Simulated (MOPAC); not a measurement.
**CH3NS (SMILES [H]/N=C/S): PM7**

Aim: the vertical ionisation energy of CH3NS at PM7, from 2 runs. 

The calculation is run with MOPAC 23.2.5.

7 further runs of the same task are left out: 7 set aside as unsound or not needed.

**1. The system as given**

The species is CH3NS (6 atoms), meant as a singlet with charge 0. As SMILES, `[H]/N=C/S`. Geometry: optimised at PM7. This is one conformer, not always the lowest.

Bond lengths: N1–C2 1.272 Å, C2–S3 1.799 Å, N1–H4 1.007 Å, C2–H5 1.095 Å, S3–H6 1.339 Å. Angles: N1–C2–S3 115.3°, N1–C2–H5 128.8°, S3–C2–H5 115.9°, C2–N1–H4 122.0°, C2–S3–H6 98.4°.

**2. The harmonic vibrations at PM7**

The input, ch3ns.mop:

```
PM7 FORCE THERMO(298,398,100) AUX(PRECISION=6) T=10M THREADS=1
frequencies of CH3NS

N -1.011074 1 -0.661174 1 -0.616359 1
C -0.068219 1 0.063900 1 -0.165386 1
S 0.658921 1 -0.494923 1 1.382684 1
H -1.488572 1 -0.442161 1 -1.475475 1
H 0.358252 1 0.977678 1 -0.591629 1
H 1.569443 1 0.475335 1 1.532952 1
```

Command:

```bash
mopac ch3ns.mop
```

ch3ns.out, cut to the lines that bear on the results:

```text
MOPAC v23.2.5
PM7 CALCULATION RESULTS
[...]
           Empirical Formula: C H3 N S  =     6 atoms
      MOLECULAR POINT GROUP   :   Cs
[...]
 DIPOLE           X         Y         Z       TOTAL
 POINT-CHG.     2.073    -1.560    -0.000     2.594
 HYBRID         0.135    -1.355    -0.000     1.361
 SUM            2.208    -2.915    -0.000     3.657
          GRADIENT NORM =   0.13647
[...]
          ZERO POINT ENERGY      23.102 KCAL/MOL
[...]
 FREQUENCY           190.00         S 3 -- H 6         +32.2% ( 89.4%)      0.0%
[...]
 FREQUENCY           373.65         N 1 -- S 3         +30.9% (201.0%)     98.9%
[...]
 FREQUENCY          1829.33         N 1 -- C 2         +47.5% ( 97.3%)     99.7%
[...]
 FREQUENCY          2542.43         S 3 -- H 6         +99.7% ( 99.9%)    100.0%
[...]
 FREQUENCY          2661.54         C 2 -- H 5         +96.8% ( 99.8%)     99.7%
[...]
 FREQUENCY          2775.43         N 1 -- H 4         +97.8% ( 99.8%)     98.9%
[...]
   TEMP. (K)   PARTITION FUNCTION   H.O.F.    ENTHALPY  HEAT CAPACITY ENTROPY
                                   KCAL/MOL   CAL/MOLE    CAL/K/MOL  CAL/K/MOL
 298.00  VIB.     0.2189D+01                   785.4755     6.2726     4.1928
         ROT.     0.2045D+05                   888.2803     2.9808    22.7054
         INT.     0.4477D+05                  1673.7558     9.2534    26.8982
         TRA.     0.4617D+27                  1480.4672     4.9680    38.2473
         TOT.                       24.708    3154.2230    14.2214    65.1455
 298.00  VIB.     0.2189D+01                   785.4755     6.2726     4.1928
         ROT.     0.2045D+05                   888.2803     2.9808    22.7054
[...]
           FORCE CONSTANT IN CARTESIAN COORDINATES (Millidynes/A)
    ATOM   CHEMICAL       X               Y               Z
   NUMBER   SYMBOL  FORCE CONSTANT  FORCE CONSTANT  FORCE CONSTANT
      1       N       14.123542        4.343116        0.944253
      2       C       14.462541        5.325126        1.891150
      3       S        4.369403        3.396288        0.121812
      4       H        2.088720        2.923922        0.377266
      5       H        2.166899        2.626478        0.357185
      6       H        3.488637        0.684555        0.020448
[...]
 * JOB ENDED NORMALLY *
[...]
```

Run time: 0.06 s. Hardware: 1 thread of Intel Xeon 6975P-C (Granite Rapids), shared host.

**3. The doublet cation: a single-point energy at PM7**

Edit ch3ns.mop of step 2 so:

```diff
@@ -1,3 +1,3 @@
-PM7 FORCE THERMO(298,398,100) AUX(PRECISION=6) T=10M THREADS=1
-frequencies of CH3NS
+pm7 1scf doublet charge=1 uhf disp aux(precision=6) t=10m threads=1
+CH3NS, PM7
```

Command:

```bash
mopac ch3ns.mop
```

ch3ns.out, cut to the lines that bear on the results:

```text
MOPAC v23.2.5
PM7 CALCULATION RESULTS
[...]
           Empirical Formula: C H3 N S  =     6 atoms
      MOLECULAR POINT GROUP   :   Cs
[...]
     SCF FIELD WAS ACHIEVED
[...]
                              SUM =        231.45040 KCAL/MOL = FINAL HEAT OF FORMATION
          TOTAL ENERGY            =       -516.67131 EV
          ELECTRONIC ENERGY       =      -1304.60334 EV
          CORE-CORE REPULSION     =        787.93203 EV
          COSMO AREA              =         92.37 SQUARE ANGSTROMS
          COSMO VOLUME            =         75.71 CUBIC ANGSTROMS
          IONIZATION POTENTIAL    =         15.619571 EV
          ALPHA SOMO LUMO (EV)    =        -15.831 -7.075
          BETA  SOMO LUMO (EV)    =        -15.620 -8.723
          NO. OF ALPHA ELECTRONS  =          9
          NO. OF BETA  ELECTRONS  =          8
          MOLECULAR WEIGHT        =         61.1014         POINT GROUP:  Cs
[...]
                             CARTESIAN COORDINATES
   1    N       -1.011074000    -0.661174000    -0.616359000
   2    C       -0.068219000     0.063900000    -0.165386000
   3    S        0.658921000    -0.494923000     1.382684000
   4    H       -1.488572000    -0.442161000    -1.475475000
   5    H        0.358252000     0.977678000    -0.591629000
   6    H        1.569443000     0.475335000     1.532952000
           Empirical Formula: C H3 N S  =     6 atoms
      MOLECULAR POINT GROUP   :   Cs
[...]
              NET ATOMIC CHARGES AND DIPOLE CONTRIBUTIONS
  ATOM NO.   TYPE          CHARGE      No. of ELECS.   s-Pop       p-Pop       d-Pop
    1          N          -0.284629        5.2846     1.71059     3.57404
    2          C          -0.154172        4.1542     1.12814     3.02603
    3          S           0.816876        5.1831     1.85621     3.17234     0.15458
    4          H           0.313011        0.6870     0.68699
    5          H           0.194930        0.8051     0.80507
    6          H           0.113985        0.8860     0.88602
 DIPOLE           X         Y         Z       TOTAL
 POINT-CHG.     2.457     1.260     1.850     3.324
 HYBRID         0.052     1.017    -1.023     1.444
 SUM            2.509     2.277     0.826     3.488
[...]
                    (S**2)  =    0.796081
[...]
 * JOB ENDED NORMALLY *
[...]
```

Wall time 0.02 s (1 thread of Intel Xeon 6975P-C (Granite Rapids), shared host).

**4. Results**

Level: PM7.

```
                                          quantity           value
                     run 2, PM7: heat of formation   24.7 kcal/mol
            run 2, PM7: lowest harmonic wavenumber        190 cm⁻¹
           run 2, PM7: highest harmonic wavenumber       2775 cm⁻¹
                     run 2, PM7: zero-point energy     96.7 kJ/mol
                      doublet cation: total energy    -18.98732 Eh
        doublet cation: HOMO energy (over α and β)       -15.62 eV
        doublet cation: LUMO energy (over α and β)        -8.72 eV
                 doublet cation: dispersion energy    -0.47 kJ/mol
                 doublet cation: heat of formation  231.5 kcal/mol
                              doublet cation: ⟨S²⟩           0.796
vertical ionisation energy (to the doublet cation)        8.965 eV
```

**Reading.** The vertical ionisation energy comes to 8.97 eV (207 kcal/mol). All 12 modes (run 2, PM7) are real, so the shape is a minimum at this level.
